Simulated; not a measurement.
## Co (P6₃/mmc, No. 194, 4 atoms in the cell; start mp-1183710)

These are r²SCAN (plane waves, PAW) values and carry that method's errors.

Settings: plane-wave cutoff 500 eV, 36×36×10 k mesh (along the axes of the cell as run), Fermi–Dirac smearing 0.1 eV, spin-polarised start, scalar-relativistic PAW data made under PBE.

Cell (relaxed at this level):

Co is modelled in the hexagonal space group P6₃/mmc (No. 194), Pearson symbol hP4. Conventional cell: a = b = 2.473 Å, c = 8.076 Å, α = β = 90.00°, γ = 120.00°. Co1 on 2a is surrounded by 12 Co at 2.473 Å (cuboctahedral). Co2 on 2c is surrounded by 12 Co at 2.473 Å (anticuboctahedral). (Neighbours: up to the widest gap in distance over summed covalent radii, below 1.35, at either atom.)

```json
{
  "band_gap": "none"
}
```

Note: the magnetic order was assumed, not searched for or taken from measurement; a magnet's gap depends somewhat on the PAW data; the relaxation could not lower the start's symmetry, so the cell can be a saddle point above a distorted one.

The result took around 30 core-minutes (rough).

A start named mp-… is a Materials Project structure, which need not be a measured phase.
